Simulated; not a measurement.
C3HNO (`N#CC=C=O`). The species carries charge 0 and has multiplicity 1. The geometry is a stationary point of PBE0-D4/def2-TZVP.

```xyz
6

N     1.420   -1.018   -1.584
C     0.872   -0.455   -0.740
C     0.228    0.244    0.300
C    -1.087    0.209    0.435
O    -2.225    0.193    0.572
H     0.791    0.828    1.018
```

(1) What is the dipole moment at ωB97M-V/def2-TZVPP? (Best estimate.)

(2) And with PBE, r2SCAN, B3LYP? (An estimate is asked.)

(3) Give the Mulliken charges with ωB97M-V, r2SCAN, B3LYP in def2-TZVPP. (Estimate.)

Answers

(1) Computed: 3.72 D, with components (-1.30, 1.97, 2.87) D in this frame, pointing from negative to positive charge.

(2) Computed: PBE 3.69 D, r2SCAN 3.77 D, B3LYP 3.71 D.

(3) The program gave:
| atom | ωB97M-V | r2SCAN | B3LYP |
| --- | --- | --- | --- |
| N1 | -0.03 | -0.06 | 0.01 |
| C2 | -0.18 | -0.17 | -0.23 |
| C3 | -0.10 | -0.05 | -0.10 |
| C4 | 0.26 | 0.24 | 0.24 |
| O5 | -0.09 | -0.10 | -0.07 |
| H6 | 0.15 | 0.14 | 0.16 |

B3LYP here is the variant with VWN-RPA as its local correlation; programs differ in this.

Wall-clock times of runs on this molecule (6 atoms): PBE0-D4/def2-TZVPP single point, 1 s; B97M-V/def2-TZVPP single point, 3 s; PBE0-D4/def2-TZVP relaxation, 11 s; PBE0-D4/def2-TZVP vibrational analysis, 32 s. They ran on 4 threads of Arm Neoverse V1. The hosts were shared, so the times are rough. The program was a development build.
